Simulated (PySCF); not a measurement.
Fill in the blanks.

C3H9OS (charge +1).
InChI=1S/C3H9OS/c1-5(2,3)4/h1-3H3/q+1

```tsv
property	level	value
point group	PBE0-D3(BJ)/def2-SVP	C3v
rotational constants A, B, C	PBE0-D3(BJ)/def2-SVP	?
HOMO energy	wB97X-D/def2-SVPD	-16.09 eV
LUMO energy	wB97X-D/def2-SVPD	?
lowest singlet excitation	TDDFT wB97X-D/def2-SVPD	7.93 eV (156 nm, f = 0.010 summed over 2 states within 0.01 eV)
lowest triplet excitation (Tamm–Dancoff)	TDA wB97X-D/def2-SVPD	7.42 eV
static isotropic polarisability	wB97X-D/def2-SVPD	56.4 au
vertical ionisation energy	ΔSCF wB97X-D/def2-SVPD	?
vertical electron affinity	ΔSCF wB97X-D/def2-SVPD	2.79 eV
electronic spatial extent ⟨r²⟩ about the centre of nuclear charge	wB97X-D/def2-SVPD	504 bohr²
13C chemical shifts (computed TMS as zero) by class	GIAO KT3/pcSseg-2	42.3 (3 C) ppm
1H chemical shifts (computed TMS as zero) by class	GIAO KT3/pcSseg-2	?
isotropic shieldings of nuclei other than C and H, by class	GIAO KT3/pcSseg-2	200 (1 O), 225 (1 S) ppm
core binding energies	ΔSCF SCAN, pcX-2 on the ionised atom, pcseg-1 elsewhere, spin-free X2C, 2p3/2 from a spin–orbit splitting computed afterwards within the 2p shell	S2p3/2 179.4, C1s 297.1 (×3), O1s 543.1, S1s 2487.8 eV
```

The electronic properties come from PySCF, for the isolated species, density fitting. Geometry: PBE0-D3(BJ)/def2-SVP; no solvent or vibrations. NMR classes are plain means over equivalent atoms (diastereotopic ones count apart unless rotation or inversion swaps them), as if these changed places fast; in this geometry the members of some classes differ.

Task: Give the 1H chemical shifts (computed TMS as zero) by class.

Result: 3.34 (9 H) ppm.

Task: What are the rotational constants A, B, C?

Result: 3.951, 3.949, 3.691 GHz.

Task: What is the vertical ionisation energy?

Result: 16.43 eV.

Task: What is the LUMO energy?

Result: -2.83 eV.

The rotational constants are those of an oblate symmetric top; the small spread among constants that symmetry makes equal is optimisation noise. The principal polarisabilities are 54.3, 57.4 and 57.4 au; their mean is the isotropic value. The ΔSCF ionisation energy exceeds −ε(HOMO) by 0.34 eV with wB97X-D.

For the NMR shielding job (KT3/pcSseg-2), hardware: an x86-64 server with one thread, no GPU, on a shared host. Cost: 58 s wall.
